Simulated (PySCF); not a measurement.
Level of theory: core-valence-separated Tamm–Dancoff BHandHLYP/aug-pcX-1 (pcseg-1 on H) in PySCF, non-relativistic, gas phase, PBE0-D3(BJ)/def2-SVP geometry. Absolute energies from this functional tend to lie a few eV below measured edges; no shift was applied.

Main lines of an unknown, eV (oscillator strength): C K: 285.8 (0.038), 286.1 (0.091), 286.3 (0.088), 286.5 (0.054), 287.0 (0.010). Listed: the first five lines at most of each edge with a tenth or more of its strongest line's intensity; roots within 0.03 eV on the same or equivalent atoms are summed. Only the lowest roots were sought, and the top ones are left out.

Question: Which candidate gives them?
A. `C1CC12CC2`
B. `CC1=C(C)C1`
C. `C#CCCC`
D. `C=CCC=C`

Answer: A. 

- `C1CC12CC2`: C K: 285.8 (0.038), 286.1 (0.091), 286.3 (0.088), 286.5 (0.054), 287.0 (0.010). First C line listed at 285.8 eV, hole on the three-membered-ring carbon.
- `C#CCCC`: C K: 283.6 (0.072), 283.7 (0.116), 283.7 (0.044), 285.8 (0.015), 286.0 (0.029). First C line listed at 283.6 eV, hole on the terminal alkyne carbon (1s→π*).
- `CC1=C(C)C1`: C K: 283.4 (0.123), 286.2 (0.030), 286.4 (0.055), 286.5 (0.029), 286.9 (0.038). First C line listed at 283.4 eV, hole on the fully substituted alkene carbon.
- `C=CCC=C`: C K: 282.6 (0.112), 282.7 (0.132), 285.7 (0.019), 286.1 (0.020), 286.1 (0.082). First C line listed at 282.6 eV, hole on the terminal =CH2 carbon.

One conformer each; other structures than these candidates weren't tested.

Timing: 4 timed runs behind this (inputs of 13 atoms) took 9.4 to 33 s of wall time each, on one thread of Arm Neoverse V2 or Intel Xeon Platinum 8488C (where recorded). Some hosts were shared with other jobs.
